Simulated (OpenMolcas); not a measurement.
**A workflow on quartet CH**

We compute the energy (UHF/6-31G**), then a single-point energy (CASSCF(3,3)/6-31G**), then the energy (CASPT2(3,3)/6-31G**), then a single-point energy (SC-NEVPT2(3,3)/6-31G**), then the energy (MRCI(3,3)/6-31G**) of quartet CH. 

The calculation is run with OpenMolcas 26.06.

## Step 1: The system as given

CH: 2 atoms, total charge 0, spin state quartet. As SMILES of the parent species, `[CH]`. The shape is that of a GFN2-xTB optimisation. That shape belongs to the parent species and isn't relaxed for this state.

Bond lengths: C1–H2 1.114 Å.

## Step 2: The energy at UHF/6-31G(d,p) (spherical functions) (run 1)

Contents of step1.inp:

```
&gateway
baslib=$CurrDir
basisset
C.6-31Gss....
C1 0.000000 0.000000 0.000000 angstrom
End of Basis
basisset
H.6-31Gss....
H2 0.000000 0.000000 1.114340 angstrom
End of Basis
&seward
&scf
uhf
spin=4
scramble=0.25
prorbitals=1 1
```

The basis set 6-31G** is read from a file made from the Basis Set Exchange's data (not shown).

The run is started by

```bash
$ export MOLCAS_MEM=1860
$ pymolcas step1.inp > step1.log
```

What it wrote:

```text
--- Start Module: gateway ---
[...]
--- Stop Module: gateway /rc=_RC_ALL_IS_WELL_ ---
--- Start Module: seward ---
[...]
      Basis functions           19
--- Stop Module: seward /rc=_RC_ALL_IS_WELL_ ---
--- Start Module: scf ---
[...]
       Convergence after  13 Iterations
[...]
::    Total SCF energy                                -38.2770846420
[...]
      Total spin, S                                     1.5009772118
[...]
      Total electronic charge=    7.000000
      Total            charge=   -0.000000
[...]
      Dipole Moment (debye):
      Origin of the operator (angstrom)=    0.0000    0.0000    0.0863
                   X=  1.4755E-07               Y=  4.5977E-07               Z=  5.6346E-01           Total=  5.6346E-01
      Quadrupole Moment (debye*angstrom):
[...]
--- Stop Module: scf /rc=_RC_ALL_IS_WELL_ ---
[...]
```

Wall time 1.7 s (1 thread of Arm Neoverse V1, shared host); peak memory 0.37 GiB.

## Step 3: A single-point energy at CASSCF(3,3)/6-31G(d,p) (spherical functions) (run 2)

Contents of step2.input:

```
>>> EXPORT MOLCAS_PRINT=2

&GATEWAY
  BasLib
  $CurrDir
  BasisSet
  C.6-31Gss....
  C1 0.000000 0.000000 0.000000 angstrom
  End of Basis
  BasisSet
  H.6-31Gss....
  H2 0.000000 0.000000 1.114340 angstrom
  End of Basis

&SEWARD

&RASSCF
  FileOrb
  $CurrDir/step1.UnaOrb
  Spin
  4
  Nactel
  3 0 0
  Inactive
  2
  Ras2
  3
  OrbListing
  Nothing
```

The basis set 6-31G** is read from a file made from the Basis Set Exchange's data (not shown).

The run is started by

```bash
$ export MOLCAS_MEM=1860
$ pymolcas step2.input > step2.log
```

What it wrote:

```text
--- Start Module: gateway ---
[...]
--- Stop Module: gateway /rc=_RC_ALL_IS_WELL_ ---
--- Start Module: seward ---
[...]
      Basis functions           19
--- Stop Module: seward /rc=_RC_ALL_IS_WELL_ ---
--- Start Module: rasscf ---
[...]
      Number of active orbitals                  3
[...]
      Spin quantum number                      1.5
[...]
      Active orbitals                            3
[...]
      Number of CSFs                             1
[...]
      Number of root(s) required                 1
[...]
      Convergence after  6 iterations
[...]
      printout of CI-coefficients larger than  0.05 for root  1
      energy=     -38.275389
      conf/sym  111     Coeff  Weight
             1  uuu   1.00000 1.00000
      Natural orbitals and occupation numbers for root  1
      sym 1:   1.000000   1.000000   1.000000
      ************************************************************************************************************************
      *                                                    Final results                                                     *
[...]
::    RASSCF root number  1 Total energy:    -38.27538854
[...]
      Total electronic charge=    7.000000
      Total            charge=   -0.000000
[...]
      Dipole Moment (debye):
      Origin of the operator (angstrom)=    0.0000    0.0000    0.0863
                   X=  3.9903E-08               Y=  8.7961E-08               Z=  5.5694E-01           Total=  5.5694E-01
      Quadrupole Moment (debye*angstrom):
[...]
--- Stop Module: rasscf /rc=_RC_ALL_IS_WELL_ ---
[...]
```

Run time: 1.7 s. Hardware: 1 thread of Arm Neoverse V1, shared host; peak memory 0.37 GiB.

## Step 4: A single-point energy at CASPT2(3,3)/6-31G(d,p) (spherical functions) (run 3)

Contents of step3.inp:

```
* CH CASPT2

&GATEWAY
  BasLib = $CurrDir
  BasisSet
  C.6-31Gss....
  C1 0.000000 0.000000 0.000000 angstrom
  End of Basis
  BasisSet
  H.6-31Gss....
  H2 0.000000 0.000000 1.114340 angstrom
  End of Basis

&SEWARD

&RASSCF
  FileOrb = $CurrDir/step2.RasOrb
  Spin = 4
  Nactel = 3 0 0
  Inactive = 2
  Ras2 = 3
  OrbListing = Nothing

&CASPT2
  Imaginary = 0.1
  Frozen = 1
```

The basis set 6-31G** is read from a file made from the Basis Set Exchange's data (not shown).

The run is started by

```bash
$ export MOLCAS_MEM=1860
$ pymolcas step3.inp > step3.log
```

What it wrote:

```text
--- Start Module: gateway ---
[...]
--- Stop Module: gateway /rc=_RC_ALL_IS_WELL_ ---
[...]
      Basis functions           19
[...]
--- Start Module: rasscf ---
[...]
      Number of active orbitals                  3
[...]
      Spin quantum number                      1.5
[...]
      Active orbitals                            3
[...]
      Number of CSFs                             1
[...]
      Number of root(s) required                 1
[...]
      Convergence after  4 iterations
[...]
      printout of CI-coefficients larger than  0.05 for root  1
      energy=     -38.275389
      conf/sym  111     Coeff  Weight
             1  uuu   1.00000 1.00000
      Natural orbitals and occupation numbers for root  1
      sym 1:   1.000000   1.000000   1.000000
      ************************************************************************************************************************
      *                                                    Final results                                                     *
[...]
::    RASSCF root number  1 Total energy:    -38.27538854
[...]
      Total electronic charge=    7.000000
      Total            charge=   -0.000000
[...]
      Dipole Moment (debye):
      Origin of the operator (angstrom)=    0.0000    0.0000    0.0863
                   X=  1.2945E-08               Y=  2.8238E-08               Z=  5.5694E-01           Total=  5.5694E-01
      Quadrupole Moment (debye*angstrom):
[...]
--- Stop Module: rasscf /rc=_RC_ALL_IS_WELL_ ---
--- Start Module: caspt2 ---
[...]
 ###    WARNING: User changed nr of frozen orbitals.                         ###
 ###############################################################################
[...]
      E2 (Variational):          -0.0644400971
      Total energy:             -38.3398286396
[...]
      Reference weight:           0.97811
[...]
::    CASPT2 Root  1     Total energy:    -38.33982864
[...]
--- Stop Module: caspt2 /rc=_RC_ALL_IS_WELL_ ---
[...]
```

It took 1.8 s on 1 thread of Arm Neoverse V1, shared host; peak memory 0.37 GiB.

## Step 5: A single-point energy at SC-NEVPT2(3,3)/6-31G(d,p) (spherical functions) (run 4)

Contents of step4.input:

```
>>> EXPORT MOLCAS_PRINT=2
&GATEWAY
BasLib=$CurrDir
BasisSet
C.6-31Gss....
C1 0.000000 0.000000 0.000000 angstrom
End of Basis
BasisSet
H.6-31Gss....
H2 0.000000 0.000000 1.114340 angstrom
End of Basis
&SEWARD
&RASSCF
FileOrb=$CurrDir/step2.RasOrb
Spin=4
Nactel=3 0 0
Inactive=2
Ras2=3
OrbListing=Nothing
&CASPT2
SC-NEVPT2
Frozen=1
```

The basis set 6-31G** is read from a file made from the Basis Set Exchange's data (not shown).

The run is started by

```bash
$ export MOLCAS_MEM=1860
$ pymolcas step4.input > step4.log
```

What it wrote:

```text
--- Start Module: gateway ---

                                              &GATEWAY

                       available to each process: 1.9 GB of memory, 1 thread

 Basis Set     1 Label: C.6-31GSS....
 Basis set is read from library:.
 basistype.tbl is not found

 Basis Set     2 Label: H.6-31GSS....
 Basis set is read from library:.
 basistype.tbl is not found

++    Symmetry information:
      ---------------------

                    Character Table for C1

                             E
                    a        1  x, y, xy, Rz, z, xz, Ry, yz, Rx, I
--

++    Basis set information:
      ----------------------

      Basis set label: C.6-31GSS.........

      Electronic valence basis set:
      ------------------
      Associated Effective Charge   6.000000 au
      Associated Actual Charge      6.000000 au
      Nuclear Model: Point charge

      Shell  nPrim  nBasis  Cartesian Spherical Contaminant
         s      10       3        X
         p       4       2        X
         d       1       1                 X

      Basis set label: H.6-31GSS.........
[... 73 lines left out ...]
      Nuclear repulsion energy =    2.84927694
[... 76 lines left out ...]
      Convergence after  4 iterations
[... 10 lines left out ...]
      printout of CI-coefficients larger than  0.05 for root  1
[... 1 line left out ...]
      conf/sym  111     Coeff  Weight
[... 6 lines left out ...]
      *                                                    Final results                                                     *
[... 6 lines left out ...]
      RASSCF energy for state  1                    -38.27538854
[... 12 lines left out ...]
::    RASSCF root number  1 Total energy:    -38.27538854
[... 29 lines left out ...]
      Dipole Moment (debye):
[... 28 lines left out ...]
      Spin density orbitals for root   1 are written to the SPDORB.1 file
[... 56 lines left out ...]
      Imaginary shift                            0.00
[... 11 lines left out ...]
++ NEVPT2 computation for group   1

********************************************************************************
 Multi-State initialization phase begins for group   1
--------------------------------------------------------------------------------
********************************************************************************
 Compute H0 matrices for state    1
--------------------------------------------------------------------------------
--------------------------------------------------------------------------------
 H0 matrices have been computed.

********************************************************************************
  NEVPT2 EQUATION SOLUTION
--------------------------------------------------------------------------------
 ###############################################################################
 ###    Location: AixRd                                                      ###
 ###    File: LUCIEX                                                         ###
 ###    Premature abort while reading buffer from disk                       ###
 ###    End of file reached                                                  ###
 ###############################################################################

--- Stop Module: caspt2 /rc=-6 ---

.########################.
.# Non-zero return code #.
.########################.

    Timing: Wall=1.48 User=1.07 System=0.40
```

It took 1.7 s on 1 thread of Arm Neoverse V1, shared host; peak memory 0.37 GiB.

The run ended with an error.

## Step 6: The energy at MRCI(3,3)/6-31G(d,p) (spherical functions) (run 5)

Contents of step5.inp:

```
&GATEWAY
BASLIB=$CurrDir
BASISSET
C.6-31Gss....
C1 0.000000 0.000000 0.000000 angstrom
End of Basis
BASISSET
H.6-31Gss....
H2 0.000000 0.000000 1.114340 angstrom
End of Basis
&SEWARD
&RASSCF
FILEORB=$CurrDir/step2.RasOrb
SPIN=4
NACTEL=3 0 0
INACTIVE=2
RAS2=3
ORBLISTING=Nothing
&MOTRA
LUMORB
FROZEN=1
&GUGA
ELECTRONS=5
SPIN=4
INACTIVE=1
ACTIVE=3
CIALL=1
&MRCI
SDCI
```

The basis set 6-31G** is read from a file made from the Basis Set Exchange's data (not shown).

The run is started by

```bash
$ export MOLCAS_MEM=1860
$ pymolcas step5.inp > step5.log
```

What it wrote:

```text
--- Start Module: gateway ---
[...]
--- Stop Module: gateway /rc=_RC_ALL_IS_WELL_ ---
[...]
      Basis functions           19
[...]
      Number of active orbitals                  3
[...]
      Spin quantum number                      1.5
[...]
      Active orbitals                            3
[...]
      Number of CSFs                             1
[...]
      Number of root(s) required                 1
[...]
      Convergence after  4 iterations
[...]
      printout of CI-coefficients larger than  0.05 for root  1
      energy=     -38.275389
      conf/sym  111     Coeff  Weight
             1  uuu   1.00000 1.00000
      Natural orbitals and occupation numbers for root  1
      sym 1:   1.000000   1.000000   1.000000
      ************************************************************************************************************************
      *                                                    Final results                                                     *
[...]
::    RASSCF root number  1 Total energy:    -38.27538854
[...]
      Dipole Moment (debye):
      Origin of the operator (angstrom)=    0.0000    0.0000    0.0863
                   X=  1.2945E-08               Y=  2.8238E-08               Z=  5.5694E-01           Total=  5.5694E-01
      Quadrupole Moment (debye*angstrom):
[...]
      *** WARNING: Default frozen orbitals is overwritten by user input.
      *** Default values:   1
[...]
--- Start Module: guga ---
[...]
--- Stop Module: guga /rc=_RC_ALL_IS_WELL_ ---
--- Start Module: mrci ---
[...]
       (But an ACPF correction will be computed)
       USE THE DEFAULT ACPF G-VALUE GFAC=  0.40000000000000002
[...]
                      CI ENERGY:   -38.35144533
[...]
                ACPF CORRECTION:    -0.00158941
[...]
      Total electronic charge=    7.000000
      Total            charge=    0.000000
[...]
     ACPF CORRECTION:     -0.00158941
[...]
  CI State   1     Total energy:    -38.35144533     QDav:     -0.00268645     QACPF:     -0.00158941
[...]
--- Stop Module: mrci /rc=_RC_ALL_IS_WELL_ ---
[...]
```

Wall time 1.8 s (1 thread of Arm Neoverse V1, shared host); peak memory 0.37 GiB.

## Step 7: What came out

| quantity | value |
| --- | --- |
| run 1, UHF/6-31G**: total energy | -38.27708 Eh |
| run 1, UHF/6-31G**: dipole moment | 0.56 D |
| run 1, UHF/6-31G**: HOMO energy (highest over α and β) | -11.74 eV |
| run 1, UHF/6-31G**: LUMO energy (lowest over α and β) | 2.10 eV |
| run 1, UHF/6-31G**: ⟨S²⟩ | 3.754 |
| run 2, CASSCF(3,3)/6-31G**: total energy | -38.27539 Eh |
| run 2, CASSCF(3,3)/6-31G**: dipole moment (CASSCF density) | 0.56 D |
| run 3, CASPT2(3,3)/6-31G**: total energy | -38.33983 Eh |
| run 3, CASPT2(3,3)/6-31G**: dipole moment (CASSCF density) | 0.56 D |
| run 5, MRCI(3,3)/6-31G**: total energy | -38.35145 Eh |
| run 5, MRCI(3,3)/6-31G**: dipole moment (CASSCF density) | 0.56 D |
| run 4, SC-NEVPT2(3,3)/6-31G** | no result (crashed) |

What this shows: 1 of the 5 runs did not end normally.
